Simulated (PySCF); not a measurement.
Cards and structures have been mixed up. Pair them.

Structures:
1. `C#C[SiH]1CC=CC1`
2. `[F][Ge]([F])([F])([F])(<-[PH3])<-[PH3]`
3. `NC1=CC=CC=C1Br`
4. `O=C1C=CC(C=C1)=O`

Card P (geometry PBE0-D3(BJ)/def2-SVP):
* Rotational constants A, B, C: 2.861, 0.989, 0.735 GHz
* Static isotropic polarisability (CAM-B3LYP/def2-SVPD): 100.2 au
* 13C chemical shifts (computed TMS as zero) by class (GIAO PBE0/pcSseg-1): 149.6 (1 C), 139.1 (1 C), 134.1 (1 C), 121.8 (1 C), 121.7 (1 C), 117.0 (1 C) ppm
* Dipole moment (CAM-B3LYP/def2-SVPD): 1.83 D
* Largest of the computed one-bond spin–spin couplings (means over like bonds) (B3LYP/pcJ-1 (pcSseg-1 on Br), spin–dipole term left out for some pairs): 13C–1H +171.9, 13C–1H +171.0, 13C–1H +166.1, 13C–1H +163.7, 15N–1H -90.9 (×2), 13C–13C +74.4, 13C–13C +73.3, 13C–13C +67.5 Hz

Card Q (geometry PBE0-D3(BJ)/def2-SVP):
- Rotational constants A, B, C: 2.035, 0.902, 0.902 GHz
- Static isotropic polarisability (CAM-B3LYP/def2-SVPD): 85.8 au
- Dipole moment (CAM-B3LYP/def2-SVPD): 0.13 D
- HOMO energy (CAM-B3LYP/def2-SVPD): -10.29 eV
- Core binding energies (ΔSCF SCAN, pcX-2 on the ionised atom, pcseg-1 elsewhere, spin-free X2C, 2p3/2 from a spin–orbit splitting computed afterwards within the 2p shell): P2p3/2 138.2 (×2), F1s 690.1 (×4), P1s 2151.8 (×2) eV
- Lowest triplet excitation (Tamm–Dancoff) (TDA CAM-B3LYP/def2-SVPD): 6.84 eV
- Lowest singlet excitation (TDDFT CAM-B3LYP/def2-SVPD): 7.58 eV (164 nm, f = 0.682)

Card R (geometry PBE0-D3(BJ)/def2-SVP):
- Rotational constants A, B, C: 4.331, 1.498, 1.334 GHz
- Static isotropic polarisability (B3LYP/def2-SVPD): 92.9 au
- Lowest singlet excitation (TDDFT B3LYP/def2-SVPD): 5.86 eV (211 nm, f = 0.000)
- Strongest line among the 6 lowest singlet transitions (TDDFT B3LYP/def2-SVPD): S5 at 6.09 eV (204 nm, f = 0.010)
- HOMO energy (B3LYP/def2-SVPD): -6.93 eV
- Point group: Cs

Card S (geometry PBE0-D3(BJ)/def2-SVP):
- Rotational constants A, B, C: 5.262, 1.659, 1.261 GHz
- Static isotropic polarisability (PBE0/def2-SVPD): 75.9 au
- Lowest triplet excitation (Tamm–Dancoff) (TDA PBE0/def2-SVPD): 2.07 eV
- Largest of the computed one-bond spin–spin couplings (means over like bonds) (B3LYP/pcJ-1, spin–dipole term left out): 13C–1H +176.4 (×4), 13C–13C +65.2 (×2), 13C–13C +55.1 (×4), 17O–13C +34.4 (×2) Hz
- Point group: D2h

Species are written as SMILES; each is one conformer at its optimised geometry, gas phase, non-relativistic unless stated; the electronic structure was computed with PySCF and density fitting. NMR classes are plain means over equivalent atoms (diastereotopic ones count apart unless rotation or inversion swaps them), as if these changed places fast.

Question: Which card belongs to which structure?

Answer: P = 3, Q = 2, R = 1, S = 4. What ties each card to its structure:
- 1 (card R), C6H8Si, monoisotopic mass 108.0 u, 7 heavy atoms: point group Cs; an asymmetric top with C = 1.334 GHz, the highest such constant on the cards; polarisability 92.9 au for 58 electrons.
- 2 (card Q), F4GeH6P2, monoisotopic mass 217.9 u, 7 heavy atoms: core lines of F and P; a nearly prolate symmetric top with C = 0.902 GHz; polarisability 85.8 au for 104 electrons; dipole 0.13 D.
- 3 (card P), C6H6BrN, monoisotopic mass 171.0 u, 8 heavy atoms: 6 C in 6 classes; the least shielded carbon (149.6 ppm) is an aromatic carbon bearing nitrogen; an asymmetric top with C = 0.735 GHz, the lowest such constant on the cards; polarisability 100.2 au for 84 electrons; dipole 1.83 D. NMR values of atoms bound to Br lack the spin–orbit term that these neighbours bring.
- 4 (card S), C6H4O2, monoisotopic mass 108.0 u, 8 heavy atoms: point group D2h; an asymmetric top with C = 1.261 GHz; polarisability 75.9 au for 56 electrons.

Time and hardware: 12 timed runs behind this (inputs of 12 to 15 atoms) needed 18 s to 2.4 min of wall time each (median 63 s), on one thread of Arm Neoverse V1 (where recorded). For example: PBE0/pcSseg-1 NMR shielding (14 atoms), 23 s; B3LYP/pcJ-1 indirect spin-spin coupling (12 atoms), 24 s; TDDFT B3LYP/def2-SVPD (15 atoms), 45 s; PBE0-D3(BJ)/def2-SVP geometry optimisation (4 runs, 12 to 15 atoms), 18 s to 1.9 min each; TDDFT PBE0/def2-SVPD (12 atoms), 1.8 min; TDDFT CAM-B3LYP/def2-SVPD (2 runs, 13 to 14 atoms), 1.7 to 2.4 min each. This isn't a like-for-like benchmark. Some hosts were shared, so the times are rough.
